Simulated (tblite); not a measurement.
# C3H2BrF3: the cost of one run

Programs: tblite 0.8.0 and PySCF 2.14.0. All values are calculated, for the isolated system unless a continuum is named. Atoms count from 0, parts from 1.

## 1. The system as given

9 atoms, charge 0, multiplicity 1; geometry: rigid parts in contact. Parts: 1 = atoms 0–4, `FC(F)(F)Br`, charge 0; 2 = atoms 5–8, `C#C`, charge 0.

## 2. Docking the parts with GFN2-xTB

Job settings and geometry (Å):

```
{"job": {"kind": "dock", "xc": "GFN2-xTB", "basis": "xTB"}, "charge": 0, "multiplicity": 1, "parts": [{"atoms": "0-4", "charge": 0, "multiplicity": 1}, {"atoms": "5-8", "charge": 0, "multiplicity": 1}]}
F     -0.537747    -0.693095    -1.043259
C     -0.115790    -0.010105     0.002965
F     -0.487279    -0.639094     1.100838
F     -0.674997     1.184121    -0.014091
Br     1.815813     0.158173    -0.046454
C      1.451445    -2.762745    -2.650999
C      1.989103    -3.694346    -3.168778
H      0.979024    -1.943230    -2.195949
H      2.462079    -4.513442    -3.623891
```

Method: GFN2-xTB search for minima from random contacts, gas phase.

Command:

```sh
$ OMP_NUM_THREADS=1 python cluster_run.py task.json out
```

This one command runs all jobs of the session in turn.

**Question.** How long does this first job take on 1 thread of AMD EPYC 9R45, shared host?

About 12 s.
